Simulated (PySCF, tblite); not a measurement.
# bromide and 3 × ammonia

A gas-phase complex of bromide and 3 × ammonia; charge -1, singlet. The structure comes from a short search (6 tight-binding starts) and was relaxed by PBE0-D3(BJ)/def2-SVPD; another way of binding may lie lower. No frequency run checks that it is a minimum.

Parts: 1 = bromide ([Br-]), atoms 1, charge -1; 2 = ammonia (N), atoms 2–5; 3 = ammonia (N), atoms 6–9; 4 = ammonia (N), atoms 10–13.

| atom | part | x (Å) | y (Å) | z (Å) |
| --- | --- | --- | --- | --- |
| Br1 | 1 | -0.403 | -0.779 | 0.823 |
| N2 | 2 | -2.608 | 2.103 | 0.681 |
| H3 | 2 | -2.027 | 2.852 | 0.311 |
| H4 | 2 | -2.537 | 2.181 | 1.695 |
| H5 | 2 | -2.093 | 1.241 | 0.469 |
| N6 | 3 | 0.455 | 2.197 | 2.807 |
| H7 | 3 | 0.297 | 2.952 | 2.144 |
| H8 | 3 | 0.551 | 1.358 | 2.225 |
| H9 | 3 | -0.444 | 2.056 | 3.270 |
| N10 | 4 | -2.266 | 0.493 | 3.518 |
| H11 | 4 | -2.041 | -0.052 | 4.345 |
| H12 | 4 | -3.235 | 0.284 | 3.292 |
| H13 | 4 | -1.710 | 0.083 | 2.752 |

```csv
contact,kind (by geometry),distance (Å),angle (°)
H13···Br1,hydrogen bond,2.484,176
H5···Br1,hydrogen bond,2.657,158
H8···Br1,hydrogen bond,2.729,154
```

Interaction energies are complex less parts, with the parts frozen as they stand in it; counterpoise-corrected, in kcal/mol (PySCF).

(1) How strongly do the parts interact, level by level?

(2) What holds them together? Decompose the wB97M-D3(BJ)/def2-TZVPD energy: frozen parts, their antisymmetrised product, then relaxation.

(3) Are the pair energies additive?

The parts were also relaxed and run alone, at the levels used for the complex: shieldings by PBE0/aug-pcSseg-2; core levels by delta-SCF with SCAN, aug-pcX-2 on the ionised atom and aug-pcseg-1 elsewhere, spin-free X2C.

Values alone: N10–H13 bond (Å): 1.016; shielding of H13 (ppm): 31.43; shielding of Br1 (ppm): 3127.3; shielding of H5 (ppm): 31.43; shielding of N10 (ppm): 261.0; N2 1s core level (eV): 405.54; N6 1s core level (eV): 405.54; N10 1s core level (eV): 405.54.

(4) What does binding change?

Answers

(1) 
```tsv
level	interaction	superposition error removed
wB97M-D3(BJ)/def2-TZVPD	-23.70	-0.62
PBE0-D3(BJ)/def2-TZVPD	-24.68	-0.58
RI-MP2/def2-TZVPD	-21.57	-3.16
```

(2) electrostatic -31.6, Pauli repulsion +23.8, orbital relaxation -12.1, dispersion correction -4.4 kcal/mol, which sum to the value before the counterpoise correction; the Pauli term holds the exchange-correlation of the frozen density too. Of the attraction, 66 % is electrostatic, 25 % is orbital relaxation, 9 % is dispersion correction.

(3) The pairs sum to -24.96 kcal/mol (1–2 -7.4, 1–3 -7.3, 1–4 -6.8, 2–3 0.1, 2–4 -1.8, 3–4 -1.8); the rest of +1.26 is a many-body weakening.

(4) 
```tsv
property	alone	in the complex	change
N10–H13 bond (Å)	1.016	1.031	+0.015
shielding of H13 (ppm)	31.43	26.78	-4.65
shielding of Br1 (ppm)	3127.3	2941.9	-185.4
shielding of H5 (ppm)	31.43	28.34	-3.10
shielding of N10 (ppm)	261.0	241.2	-19.8
N2 1s core level (eV)	405.54	400.85	-4.69
N6 1s core level (eV)	405.54	400.71	-4.82
N10 1s core level (eV)	405.54	401.20	-4.33
```

Shieldings and excitations lack spin-orbit coupling, which matters at and next to atoms heavier than Zn.

Time and hardware: on one thread of Intel Xeon Platinum 8259CL, PBE0/aug-pcSseg-2 NMR shielding in PySCF, 2.7 min. The hosts were shared, so the times are rough.
